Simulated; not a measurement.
# Cubic perovskite KNbO3 (cubic high-temperature phase)

These are PBEsol (PAW) values and carry that method's errors.

Run with plane-wave cutoff 520 eV, 6×6×6 k mesh, no spin polarisation, scalar-relativistic PAW data made under PBE.

Cell: measured lattice: a = b = c = 4.0200 Å, α = β = γ = 90.00°.

```
Quantity                                    Result
----------------------------------------  --------
elastic constant C11                       375 GPa
elastic constant C12                      67.1 GPa
elastic constant C44                      92.2 GPa
Voigt–Reuss–Hill bulk modulus              170 GPa
polycrystal shear modulus (Hill average)   113 GPa
Young modulus                              278 GPa
Poisson ratio                                0.227
```

Note: held by symmetry at 0 K, a high-temperature phase can be a saddle point; the cell isn't this level's own, so it is under some stress, which shifts stiffness and frequencies.

Elastic constants are with the ions relaxed.

The computed numbers hold no vibrational or temperature effects.

Computing time: roughly 70 core-seconds.
